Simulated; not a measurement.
Rock-salt TiC, treated with PBE (plane waves, PAW).

A relaxed, unreconstructed slab of the (100) face has 12 atoms, two equal faces of 9.387 Å² each and an energy of -16511.7473 eV. A bulk cell of 4 atoms with the same orientation and in-plane k mesh has -5504.5510 eV. Energies are extrapolated to zero smearing.

Settings: plane-wave cutoff 500 eV, 14×14×1 k mesh (along the axes of the cell as run), Fermi–Dirac smearing 0.05 eV, scalar-relativistic PAW data made under PBE.

Worked out: γ = (E_slab − N E_bulk per atom)/2A = [-16511.7473 − 12 × (-5504.5510/4)]/(2 × 9.387) = 0.1015 eV/Å². With 16.022 J/m² per eV/Å² this is 1.63 J/m², or 0.95 eV per surface cell and face.
